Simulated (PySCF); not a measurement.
**Core-level binding energies of `N#C[CH-]F`**

Compound: C₂HFN (charge -1).
SMILES with atom numbers: `[N:1]#[C:2][CH-:3][F:4]`

Computed, not measured: PySCF, delta-SCF UKS SCAN, pcX-2 on the ionised atom, pcseg-1 elsewhere, spin-free X2C. Each binding energy is the total energy of the core-ionised species, with the hole localised on one atom, minus that of the ground state; both are solved self-consistently, so orbital relaxation is included.

Task: List the computed XPS lines with their assignment.

Result: 
```tsv
atom(s)	environment	level	binding energy (eV)	above the level's lowest (eV)	count
F4	fluorine bonded to C	F 1s	686.39	0.00	1
N1	nitrogen bonded to C	N 1s	398.18	0.00	1
C3	carbon bonded to C, F and H	C 1s	285.80	+0.14	1
C2	carbon bonded to C and N	C 1s	285.66	0.00	1
```

The 2 C 1s values lie within 0.14 eV of each other; Gaussian lines of 0.5 eV full width would blend them into one maximum.

Task: Which photon energy gives electrons from N 1s of N1 a kinetic energy of 20 eV, and what is their de Broglie wavelength?

Result: hν = 398.18 + 20 = 418.18 eV, recoil neglected; λ = 12.264 Å/√(E/eV) = 2.74 Å.

The species carries charge -1, so core ionisation leaves a neutral species. The basis sets have no added diffuse functions. Isolated species at its PBE0-D3(BJ)/def2-SVP geometry, gas phase.

Run time: the PySCF run behind this (5 atoms in its input) took 10 s of wall time on one thread (processor not recorded).
